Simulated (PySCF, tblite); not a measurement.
# CH3BCl2O: bond homolysis, EPR parameters, part 2 of 4

tblite 0.8.0 and PySCF 2.14.0. Atoms count from 0. The steps go on from the part before.

### 9 Relaxing the molecule at PBE0-D3(BJ)/def2-SVP

This step treats CH₃BClO radical, labelled `CO[B]Cl` (the label fixes atoms and charge, not where charge and spin sit).

Job settings and geometry (Å):

```
{"job": {"xc": "PBE0", "basis": "def2-SVP", "d3": "d3bj", "grid": 1, "kind": "geom"}, "charge": 0, "multiplicity": 2}
C     -1.085426    -0.333872     0.146735
O      0.298756    -0.564340     0.176214
B      1.290747     0.267983    -0.113120
Cl     2.889041    -0.369784     0.034758
H     -1.542241    -1.058941    -0.529897
H     -1.319311     0.679359    -0.191064
H     -1.484445    -0.483067     1.152181
```

Standard output:

```text
step   0  E = -599.62952441  max force = 0.016592
step   1  E = -599.63131267  max force = 0.006147
step   2  E = -599.63151314  max force = 0.002383
step   3  E = -599.63154034  max force = 0.001039
step   4  E = -599.63155695  max force = 0.000753
step   5  E = -599.63156784  max force = 0.001068
step   6  E = -599.63159342  max force = 0.001569
step   7  E = -599.63160783  max force = 0.002227
step   8  E = -599.63163139  max force = 0.001471
step   9  E = -599.63164603  max force = 0.000501
step  10  E = -599.63164515  max force = 0.000242
optimisation converged
```

It took 25 s on 1 thread of Arm Neoverse V1, shared host.

Step by step:

| step | energy from step 0 (eV) | largest force component (eV/Å) |
| --- | --- | --- |
| 0 | 0.0000 | 0.8532 |
| 1 | -0.0487 | 0.3161 |
| 2 | -0.0541 | 0.1225 |
| 3 | -0.0549 | 0.0534 |
| 4 | -0.0553 | 0.0387 |
| 5 | -0.0556 | 0.0549 |
| 6 | -0.0563 | 0.0807 |
| 7 | -0.0567 | 0.1145 |
| 8 | -0.0573 | 0.0756 |
| 9 | -0.0577 | 0.0258 |
| 10 | -0.0577 | 0.0124 |

Distances of close pairs at the start and the end, largest changes first:

| bond | before (Å) | after (Å) | change (Å) |
| --- | --- | --- | --- |
| B2–Cl3 | 1.727 | 1.750 | +0.023 |
| C0–O1 | 1.404 | 1.412 | +0.009 |
| C0–H6 | 1.092 | 1.100 | +0.008 |
| C0–H4 | 1.092 | 1.099 | +0.007 |
| C0–H5 | 1.093 | 1.101 | +0.007 |
| O1–B2 | 1.327 | 1.325 | -0.002 |

The final coordinates are the input of the step that follows.

| at the end point | value |
| --- | --- |
| point group (found at 0.08 Å tolerance) | Cs |
| rotational constants (GHz, main isotopes) | 63.222, 2.470, 2.414 |
| dipole moment (D) | 2.52 |
| ⟨S²⟩ | 0.753 |

### 10 Harmonic vibrations (CH3BClO radical): PBE0-D3(BJ)/def2-SVP

Job settings and geometry (Å):

```
{"job": {"xc": "PBE0", "basis": "def2-SVP", "d3": "d3bj", "grid": 2, "kind": "hessian"}, "charge": 0, "multiplicity": 2}
C     -1.079992    -0.267312     0.216715
O      0.269500    -0.683524     0.197922
B      1.268919     0.084316    -0.209539
Cl     2.927351    -0.474211    -0.206978
H     -1.675553    -0.971147    -0.382003
H     -1.195265     0.748928    -0.190122
H     -1.445183    -0.289006     1.253672
```

Standard output:

```text
coarse grid: 6744 points
cycle   1  E = -599.5065846071  dE =  4.030e-01  |g| = 3.615e-01  |ddm| = 1.986e+00
cycle   2  E = -599.4169723580  dE =  8.961e-02  |g| = 6.072e-01  |ddm| = 6.735e-01
cycle   3  E = -599.5597512842  dE = -1.428e-01  |g| = 5.008e-02  |ddm| = 4.319e-01
cycle   4  E = -599.5608422155  dE = -1.091e-03  |g| = 1.955e-02  |ddm| = 7.021e-02
cycle   5  E = -599.5610660550  dE = -2.238e-04  |g| = 5.380e-03  |ddm| = 3.116e-02
cycle   6  E = -599.5610881978  dE = -2.214e-05  |g| = 1.486e-03  |ddm| = 8.351e-03
cycle   7  E = -599.5610907170  dE = -2.519e-06  |g| = 6.084e-04  |ddm| = 3.577e-03
final grid: 61488 points
cycle   8  E = -599.6316105324  dE = -1.267e-05  |g| = 5.346e-03  |ddm| = 1.150e-02
cycle   9  E = -599.6315965553  dE =  1.398e-05  |g| = 8.252e-03  |ddm| = 8.698e-03
cycle  10  E = -599.6316218369  dE = -2.528e-05  |g| = 6.812e-04  |ddm| = 5.264e-03
cycle  11  E = -599.6316220605  dE = -2.236e-07  |g| = 9.995e-05  |ddm| = 6.733e-04
cycle  12  E = -599.6316220657  dE = -5.226e-09  |g| = 2.935e-05  |ddm| = 1.455e-04
cycle  13  E = -599.6316220663  dE = -6.156e-10  |g| = 6.726e-06  |ddm| = 4.444e-05
cycle  14  E = -599.6316220664  dE = -6.128e-11  |g| = 2.152e-06  |ddm| = 1.473e-05
converged SCF energy = -599.6316220664

mode    cm-1
  1     116.4
  2     162.0
  3     219.0
  4     377.3
  5     840.7
  6    1060.0
  7    1180.2
  8    1185.2
  9    1407.6
 10    1469.2
 11    1472.5
 12    1513.2
 13    3057.6
 14    3164.9
 15    3171.9
ZPE 122.005  H(298)-E 138.080  G(298)-E 46.358 kJ/mol  S 307.64 J/(mol K)
```

Wall time 72 s (1 thread of Arm Neoverse V1, shared host); peak memory 1.2 GiB.

Zero-point energy 122.00 kJ/mol (xTB gave 115.85).

### 11 Single point (CH3BClO radical): M06-2X/def2-TZVP

Geometry: PBE0-D3(BJ)/def2-SVP.

Settings changed since step 10:

```diff
@@ -1,2 +1,2 @@
-{"job": {"xc": "PBE0", "basis": "def2-SVP", "d3": "d3bj", "grid": 2, "kind": "hessian"}, "charge": 0, "multiplicity": 2}
+{"job": {"kind": "sp", "xc": "M06-2X", "basis": "def2-TZVP", "grid": 3}, "charge": 0, "multiplicity": 2}
 C     -1.079992    -0.267312     0.216715
```

Standard output:

```text
coarse grid: 29272 points
cycle   1  E = -600.1268612581  dE =  5.312e-01  |g| = 3.655e-01  |ddm| = 1.523e+00
cycle   2  E = -600.1116692422  dE =  1.519e-02  |g| = 4.595e-01  |ddm| = 4.732e-01
cycle   3  E = -600.1855625877  dE = -7.389e-02  |g| = 4.366e-02  |ddm| = 2.146e-01
cycle   4  E = -600.1867302513  dE = -1.168e-03  |g| = 2.215e-02  |ddm| = 6.131e-02
cycle   5  E = -600.1870800527  dE = -3.498e-04  |g| = 6.093e-03  |ddm| = 3.251e-02
cycle   6  E = -600.1871348236  dE = -5.477e-05  |g| = 2.118e-03  |ddm| = 1.471e-02
cycle   7  E = -600.1871415684  dE = -6.745e-06  |g| = 1.066e-03  |ddm| = 5.837e-03
final grid: 90552 points
cycle   8  E = -600.1883602382  dE = -6.274e-06  |g| = 2.222e-03  |ddm| = 8.296e-03
cycle   9  E = -600.1883607415  dE = -5.032e-07  |g| = 1.852e-03  |ddm| = 2.886e-03
cycle  10  E = -600.1883621693  dE = -1.428e-06  |g| = 2.024e-04  |ddm| = 1.434e-03
cycle  11  E = -600.1883622072  dE = -3.791e-08  |g| = 1.099e-04  |ddm| = 2.451e-04
cycle  12  E = -600.1883622235  dE = -1.624e-08  |g| = 6.243e-05  |ddm| = 1.575e-04
cycle  13  E = -600.1883622266  dE = -3.109e-09  |g| = 2.057e-05  |ddm| = 6.595e-05
converged SCF energy = -600.1883622266
```

Wall time 15 s (1 thread of Arm Neoverse V1, shared host).

### 12 Optimising the geometry with GFN2-xTB

This step treats CH₃O radical, labelled `C[O]` (the label fixes atoms and charge, not where charge and spin sit).

Job settings and geometry (Å):

```
{"job": {"kind": "relax", "xc": "GFN2-xTB", "basis": "xTB"}, "charge": 0, "multiplicity": 2}
C     -1.073600    -0.339700     0.148500
O      0.281400    -0.590400     0.184700
H     -1.541800    -1.056500    -0.533700
H     -1.297700     0.706700    -0.206400
H     -1.520900    -0.484300     1.167200
```

Standard output:

```text
step      E/eV     max force
  0    -207.34908    2.191
  1    -207.43245    0.350
  2    -207.43762    0.206
  3    -207.43974    0.168
  4    -207.44144    0.170
  5    -207.44308    0.193
  6    -207.44457    0.139
  7    -207.44522    0.079
  8    -207.44551    0.050
  9    -207.44569    0.058
 10    -207.44595    0.060
 11    -207.44615    0.052
 12    -207.44634    0.047
 13    -207.44653    0.060
 14    -207.44676    0.067
 15    -207.44695    0.056
 16    -207.44704    0.025
 17    -207.44706    0.014
 18    -207.44708    0.014
 19    -207.44709    0.015
 20    -207.44710    0.009
```

The steps of the relaxation:

| step | energy from step 0 (eV) | largest force (eV/Å) |
| --- | --- | --- |
| 0 | 0.0000 | 2.1907 |
| 1 | -0.0834 | 0.3496 |
| 2 | -0.0885 | 0.2064 |
| 3 | -0.0907 | 0.1680 |
| 4 | -0.0924 | 0.1699 |
| 5 | -0.0940 | 0.1933 |
| 6 | -0.0955 | 0.1390 |
| 7 | -0.0961 | 0.0787 |
| 8 | -0.0964 | 0.0498 |
| 9 | -0.0966 | 0.0578 |
| 10 | -0.0969 | 0.0600 |
| 11 | -0.0971 | 0.0525 |
| 12 | -0.0973 | 0.0469 |
| 13 | -0.0975 | 0.0604 |
| 14 | -0.0977 | 0.0673 |
| 15 | -0.0979 | 0.0559 |
| 16 | -0.0980 | 0.0254 |
| 17 | -0.0980 | 0.0145 |
| 18 | -0.0980 | 0.0142 |
| 19 | -0.0980 | 0.0153 |
| 20 | -0.0980 | 0.0091 |

Close pairs (by a distance rule), those that changed most:

| bond | before (Å) | after (Å) | change (Å) |
| --- | --- | --- | --- |
| C0–O1 | 1.378 | 1.312 | -0.067 |
| C0–H3 | 1.127 | 1.104 | -0.023 |
| C0–H2 | 1.095 | 1.116 | +0.021 |
| C0–H4 | 1.122 | 1.116 | -0.006 |

The end geometry stands in the next job.

### 13 Vibrational analysis with GFN2-xTB

Job settings and geometry (Å):

```
{"job": {"kind": "ir", "xc": "GFN2-xTB", "basis": "xTB"}, "charge": 0, "multiplicity": 2}
C     -1.034446    -0.314300     0.139426
O      0.248874    -0.579334     0.194051
H     -1.561344    -1.064929    -0.496167
H     -1.288130     0.704289    -0.202730
H     -1.517543    -0.509997     1.125729
```

Standard output:

```text
mode    cm-1     km/mol
  1     461.9    326.02
  2    1008.2     50.45
  3    1196.9     25.76
  4    1225.3     55.34
  5    1299.7     56.81
  6    1412.9     13.46
  7    2619.5      9.81
  8    2704.2     15.04
  9    2825.0     53.57
ZPE 88.245  H(298)-E 99.054  G(298)-E 27.941 kJ/mol  S 238.51 J/(mol K)
```

Which atoms move in the most intense modes:

| cm⁻¹ | km/mol | atoms |
| --- | --- | --- |
| 462 | 326.0 | H3 27 %, C0 25 %, H2 23 %, H4 22 % |
| 1008 | 50.5 | C0 26 %, H2 26 %, H4 25 %, H3 17 % |
| 1197 | 25.8 | C0 34 %, H2 21 %, H4 21 %, O1 15 % |
| 1225 | 55.3 | H4 35 %, H2 34 %, H3 31 % |
| 1300 | 56.8 | O1 32 %, H2 26 %, H4 25 %, C0 16 % |
| 1413 | 13.5 | H3 61 %, H4 15 %, H2 15 % |
| 2704 | 15.0 | H4 49 %, H2 46 % |
| 2825 | 53.6 | H3 93 % |

### 14 Geometry optimisation at PBE0-D3(BJ)/def2-SVP

This step treats CH₃O radical, labelled `C[O]` (the label fixes atoms and charge, not where charge and spin sit).

Job settings and geometry (Å):

```
{"job": {"xc": "PBE0", "basis": "def2-SVP", "d3": "d3bj", "grid": 1, "kind": "geom"}, "charge": 0, "multiplicity": 2}
C     -1.034446    -0.314300     0.139426
O      0.248874    -0.579334     0.194051
H     -1.561344    -1.064929    -0.496167
H     -1.288130     0.704289    -0.202730
H     -1.517543    -0.509997     1.125729
```

Standard output:

```text
step   0  E = -114.83132475  max force = 0.028507
step   1  E = -114.83245772  max force = 0.001181
step   2  E = -114.83246903  max force = 0.000432
step   3  E = -114.83247884  max force = 0.000975
step   4  E = -114.83249234  max force = 0.001682
step   5  E = -114.83251559  max force = 0.002333
step   6  E = -114.83255416  max force = 0.002906
step   7  E = -114.83260632  max force = 0.003142
step   8  E = -114.83265924  max force = 0.002856
step   9  E = -114.83200073  max force = 0.013573
step  10  E = -114.83267856  max force = 0.003287
step  11  E = -114.83273674  max force = 0.000812
step  12  E = -114.83274356  max force = 0.000406
optimisation converged
```

Wall time 9.2 s (1 thread of Arm Neoverse V1, shared host).

Along the way: (the energy doesn't fall at every step)

| step | energy from step 0 (eV) | largest force component (eV/Å) |
| --- | --- | --- |
| 0 | 0.0000 | 1.4659 |
| 1 | -0.0308 | 0.0607 |
| 2 | -0.0311 | 0.0222 |
| 3 | -0.0314 | 0.0501 |
| 4 | -0.0318 | 0.0865 |
| 5 | -0.0324 | 0.1200 |
| 6 | -0.0335 | 0.1494 |
| 7 | -0.0349 | 0.1616 |
| 8 | -0.0363 | 0.1469 |
| 9 | -0.0184 | 0.6980 |
| 10 | -0.0368 | 0.1690 |
| 11 | -0.0384 | 0.0418 |
| 12 | -0.0386 | 0.0209 |

Distances of close pairs at the start and the end, largest changes first:

| bond | before (Å) | after (Å) | change (Å) |
| --- | --- | --- | --- |
| C0–O1 | 1.312 | 1.348 | +0.037 |
| C0–H3 | 1.104 | 1.110 | +0.006 |
| C0–H4 | 1.116 | 1.111 | -0.005 |
| C0–H2 | 1.116 | 1.117 | +0.001 |

The final coordinates are the input of the step that follows.

| at the end point | value |
| --- | --- |
| point group (found at 0.08 Å tolerance) | Cs |
| rotational constants (GHz, main isotopes) | 156.5, 28.405, 28.189 |
| dipole moment (D) | 2.00 |
| ⟨S²⟩ | 0.753 |

### 15 Harmonic vibrations (CH3O radical): PBE0-D3(BJ)/def2-SVP

Job settings and geometry (Å):

```
{"job": {"xc": "PBE0", "basis": "def2-SVP", "d3": "d3bj", "grid": 2, "kind": "hessian"}, "charge": 0, "multiplicity": 2}
C     -1.049323    -0.316297     0.177880
O      0.268973    -0.598230     0.177741
H     -1.511786    -1.046064    -0.529793
H     -1.304409     0.689394    -0.217639
H     -1.552846    -0.494605     1.151790
```

Standard output:

```text
coarse grid: 4032 points
cycle   1  E = -114.7201894730  dE =  6.727e-02  |g| = 3.991e-01  |ddm| = 1.458e+00
cycle   2  E = -114.6338107667  dE =  8.638e-02  |g| = 6.482e-01  |ddm| = 9.354e-01
cycle   3  E = -114.8085709138  dE = -1.748e-01  |g| = 5.356e-02  |ddm| = 6.168e-01
cycle   4  E = -114.8105001429  dE = -1.929e-03  |g| = 2.350e-02  |ddm| = 8.689e-02
cycle   5  E = -114.8108206934  dE = -3.206e-04  |g| = 7.307e-03  |ddm| = 2.527e-02
cycle   6  E = -114.8108616225  dE = -4.093e-05  |g| = 1.317e-03  |ddm| = 1.033e-02
cycle   7  E = -114.8108631001  dE = -1.478e-06  |g| = 3.251e-04  |ddm| = 2.041e-03
final grid: 38536 points
cycle   8  E = -114.8327549294  dE = -6.427e-06  |g| = 4.094e-03  |ddm| = 8.349e-03
cycle   9  E = -114.8327497821  dE =  5.147e-06  |g| = 5.436e-03  |ddm| = 6.513e-03
cycle  10  E = -114.8327619894  dE = -1.221e-05  |g| = 2.387e-04  |ddm| = 3.855e-03
cycle  11  E = -114.8327620245  dE = -3.505e-08  |g| = 8.808e-05  |ddm| = 2.983e-04
cycle  12  E = -114.8327620396  dE = -1.514e-08  |g| = 4.086e-05  |ddm| = 2.172e-04
cycle  13  E = -114.8327620505  dE = -1.091e-08  |g| = 3.509e-05  |ddm| = 2.006e-04
cycle  14  E = -114.8327620639  dE = -1.340e-08  |g| = 3.280e-05  |ddm| = 2.651e-04
cycle  15  E = -114.8327621098  dE = -4.592e-08  |g| = 2.404e-05  |ddm| = 1.096e-03
cycle  16  E = -114.8327621568  dE = -4.699e-08  |g| = 6.554e-06  |ddm| = 2.307e-03
cycle  17  E = -114.8327621582  dE = -1.318e-09  |g| = 2.030e-06  |ddm| = 3.717e-04
cycle  18  E = -114.8327621582  dE = -5.349e-11  |g| = 7.428e-07  |ddm| = 7.433e-05
converged SCF energy = -114.8327621582

mode    cm-1
  1     718.5
  2     972.6
  3    1177.0
  4    1341.4
  5    1346.2
  6    1510.1
  7    2917.9
  8    2997.6
  9    3040.1
ZPE 95.829  H(298)-E 106.239  G(298)-E 35.615 kJ/mol  S 236.87 J/(mol K)
```

It took 12 s on 1 thread of Arm Neoverse V1, shared host; peak memory 0.71 GiB.

Zero-point energy 95.83 kJ/mol (xTB gave 88.25).

### 16 Optimising the geometry with GFN2-xTB

This step treats BCl2 radical, labelled `Cl[B]Cl` (the label fixes atoms and charge, not where charge and spin sit).

Job settings and geometry (Å):

```
{"job": {"kind": "relax", "xc": "GFN2-xTB", "basis": "xTB"}, "charge": 0, "multiplicity": 2}
B      1.295600     0.232400    -0.103400
Cl     0.981100     1.907700    -0.651700
Cl     2.948300    -0.348600     0.036600
```

Standard output:

```text
step      E/eV     max force
  0    -280.40261    1.608
  1    -280.48376    1.082
  2    -280.52888    0.317
  3    -280.53184    0.086
  4    -280.53199    0.048
  5    -280.53213    0.043
  6    -280.53221    0.042
  7    -280.53228    0.029
  8    -280.53230    0.013
  9    -280.53230    0.002
```

Relaxation path:

| step | energy from step 0 (eV) | largest force (eV/Å) |
| --- | --- | --- |
| 0 | 0.0000 | 1.6079 |
| 1 | -0.0812 | 1.0823 |
| 2 | -0.1263 | 0.3172 |
| 3 | -0.1292 | 0.0856 |
| 4 | -0.1294 | 0.0479 |
| 5 | -0.1295 | 0.0425 |
| 6 | -0.1296 | 0.0421 |
| 7 | -0.1297 | 0.0293 |
| 8 | -0.1297 | 0.0130 |
| 9 | -0.1297 | 0.0020 |

Distances of close pairs at the start and the end, largest changes first:

| bond | before (Å) | after (Å) | change (Å) |
| --- | --- | --- | --- |
| B0–Cl1 | 1.791 | 1.695 | -0.095 |
| B0–Cl2 | 1.757 | 1.696 | -0.062 |

The final coordinates are the input of the step that follows.

### 17 Harmonic vibrations with GFN2-xTB

Job settings and geometry (Å):

```
{"job": {"kind": "ir", "xc": "GFN2-xTB", "basis": "xTB"}, "charge": 0, "multiplicity": 2}
B      1.323200     0.268433    -0.116363
Cl     0.997943     1.850169    -0.633032
Cl     2.903964    -0.327094     0.030912
```

Standard output:

```text
mode    cm-1     km/mol
  1     271.7      2.05
  2     709.3      0.19
  3     779.6    111.77
ZPE 10.530  H(298)-E 22.154  G(298)-E -58.576 kJ/mol  S 270.77 J/(mol K)
```

The strongest bands and the atoms that carry them (share of the mass-weighted mode):

| cm⁻¹ | km/mol | atoms |
| --- | --- | --- |
| 272 | 2.0 | Cl1 41 %, Cl2 41 %, B0 18 % |
| 709 | 0.2 | B0 69 %, Cl2 16 %, Cl1 16 % |
| 780 | 111.8 | B0 83 % |

### 18 Optimising the geometry at PBE0-D3(BJ)/def2-SVP

This step treats BCl2 radical, labelled `Cl[B]Cl` (the label fixes atoms and charge, not where charge and spin sit).

Job settings and geometry (Å):

```
{"job": {"xc": "PBE0", "basis": "def2-SVP", "d3": "d3bj", "grid": 1, "kind": "geom"}, "charge": 0, "multiplicity": 2}
B      1.323200     0.268433    -0.116363
Cl     0.997943     1.850169    -0.633032
Cl     2.903964    -0.327094     0.030912
```

Standard output:

```text
step   0  E = -944.61020797  max force = 0.018016
step   1  E = -944.61159754  max force = 0.003792
step   2  E = -944.61166047  max force = 0.000404
step   3  E = -944.61166315  max force = 0.000330
optimisation converged
```

It took 3.7 s on 1 thread of Arm Neoverse V1, shared host.

The steps of the relaxation:

| step | energy from step 0 (eV) | largest force component (eV/Å) |
| --- | --- | --- |
| 0 | 0.0000 | 0.9264 |
| 1 | -0.0378 | 0.1950 |
| 2 | -0.0395 | 0.0208 |
| 3 | -0.0396 | 0.0170 |

Distances of close pairs at the start and the end, largest changes first:

| bond | before (Å) | after (Å) | change (Å) |
| --- | --- | --- | --- |
| B0–Cl1 | 1.695 | 1.727 | +0.032 |
| B0–Cl2 | 1.696 | 1.727 | +0.032 |

The end geometry stands in the next job.

| at the end point | value |
| --- | --- |
| point group (found at 0.08 Å tolerance) | C2v |
| rotational constants (GHz, main isotopes) | 82.338, 3.090, 2.978 |
| dipole moment (D) | 0.41 |
| ⟨S²⟩ | 0.753 |

### 19 Harmonic vibrations (BCl₂ radical): PBE0-D3(BJ)/def2-SVP

Job settings and geometry (Å):

```
{"job": {"xc": "PBE0", "basis": "def2-SVP", "d3": "d3bj", "grid": 2, "kind": "hessian"}, "charge": 0, "multiplicity": 2}
B      1.338870     0.269416    -0.108748
Cl     0.940822     1.872069    -0.615504
Cl     2.946647    -0.351601     0.005513
```

Standard output:

```text
coarse grid: 4336 points
cycle   1  E = -944.4977759142  dE =  2.847e-01  |g| = 1.648e-01  |ddm| = 1.481e+00
cycle   2  E = -944.4893407687  dE =  8.435e-03  |g| = 2.186e-01  |ddm| = 4.508e-01
cycle   3  E = -944.5179763293  dE = -2.864e-02  |g| = 1.854e-02  |ddm| = 2.467e-01
cycle   4  E = -944.5182986678  dE = -3.223e-04  |g| = 6.390e-03  |ddm| = 3.733e-02
cycle   5  E = -944.5183380451  dE = -3.938e-05  |g| = 1.241e-03  |ddm| = 1.394e-02
cycle   6  E = -944.5183409231  dE = -2.878e-06  |g| = 3.387e-04  |ddm| = 4.260e-03
final grid: 34704 points
cycle   7  E = -944.6116320190  dE = -7.108e-06  |g| = 1.241e-03  |ddm| = 7.147e-03
cycle   8  E = -944.6116324075  dE = -3.886e-07  |g| = 9.451e-04  |ddm| = 2.959e-03
cycle   9  E = -944.6116329045  dE = -4.970e-07  |g| = 2.701e-04  |ddm| = 1.281e-03
cycle  10  E = -944.6116329455  dE = -4.096e-08  |g| = 3.985e-05  |ddm| = 3.264e-04
cycle  11  E = -944.6116329466  dE = -1.123e-09  |g| = 1.199e-05  |ddm| = 7.787e-05
cycle  12  E = -944.6116329467  dE = -1.171e-10  |g| = 5.702e-06  |ddm| = 2.723e-05
cycle  13  E = -944.6116329467  dE = -2.524e-11  |g| = 1.076e-06  |ddm| = 1.023e-05
converged SCF energy = -944.6116329467

mode    cm-1
  1     286.9
  2     725.7
  3    1014.5
ZPE 12.125  H(298)-E 23.549  G(298)-E -56.965 kJ/mol  S 270.04 J/(mol K)
```

Wall time 12 s (1 thread of Arm Neoverse V1, shared host); peak memory 0.87 GiB.

Zero-point energy 12.12 kJ/mol (xTB gave 10.53).

### 20 Single point (CH₃O radical): M06-2X/def2-TZVP

Geometry: PBE0-D3(BJ)/def2-SVP.

Job settings and geometry (Å):

```
{"job": {"kind": "sp", "xc": "M06-2X", "basis": "def2-TZVP", "grid": 3}, "charge": 0, "multiplicity": 2}
C     -1.049323    -0.316297     0.177880
O      0.268973    -0.598230     0.177741
H     -1.511786    -1.046064    -0.529793
H     -1.304409     0.689394    -0.217639
H     -1.552846    -0.494605     1.151790
```

Standard output:

```text
coarse grid: 17776 points
cycle   1  E = -114.9406094952  dE =  9.690e-02  |g| = 4.068e-01  |ddm| = 1.024e+00
cycle   2  E = -114.9036625991  dE =  3.695e-02  |g| = 5.936e-01  |ddm| = 5.877e-01
cycle   3  E = -115.0355312866  dE = -1.319e-01  |g| = 6.086e-02  |ddm| = 3.527e-01
cycle   4  E = -115.0395975436  dE = -4.066e-03  |g| = 2.046e-02  |ddm| = 7.417e-02
cycle   5  E = -115.0404767652  dE = -8.792e-04  |g| = 6.268e-03  |ddm| = 3.444e-02
cycle   6  E = -115.0405578103  dE = -8.105e-05  |g| = 1.920e-03  |ddm| = 1.213e-02
cycle   7  E = -115.0405612425  dE = -3.432e-06  |g| = 6.962e-04  |ddm| = 2.277e-03
final grid: 57624 points
cycle   8  E = -115.0408266752  dE = -3.126e-06  |g| = 8.326e-04  |ddm| = 3.166e-03
cycle   9  E = -115.0408268219  dE = -1.467e-07  |g| = 7.658e-04  |ddm| = 8.336e-04
cycle  10  E = -115.0408270782  dE = -2.563e-07  |g| = 1.400e-04  |ddm| = 3.939e-04
cycle  11  E = -115.0408271273  dE = -4.914e-08  |g| = 1.095e-04  |ddm| = 2.270e-04
cycle  12  E = -115.0408271722  dE = -4.492e-08  |g| = 9.061e-05  |ddm| = 2.166e-04
cycle  13  E = -115.0408272553  dE = -8.304e-08  |g| = 8.565e-05  |ddm| = 4.224e-04
cycle  14  E = -115.0408273900  dE = -1.347e-07  |g| = 7.978e-05  |ddm| = 7.289e-04
cycle  15  E = -115.0408277561  dE = -3.662e-07  |g| = 6.289e-05  |ddm| = 2.351e-03
cycle  16  E = -115.0408281565  dE = -4.003e-07  |g| = 2.957e-05  |ddm| = 4.262e-03
cycle  17  E = -115.0408282296  dE = -7.306e-08  |g| = 9.449e-06  |ddm| = 2.301e-03
cycle  18  E = -115.0408282320  dE = -2.408e-09  |g| = 2.431e-06  |ddm| = 4.286e-04
converged SCF energy = -115.0408282320
```

Run time: 6.2 s. Hardware: 1 thread of Arm Neoverse V1, shared host.

[end of part 2 of 4]
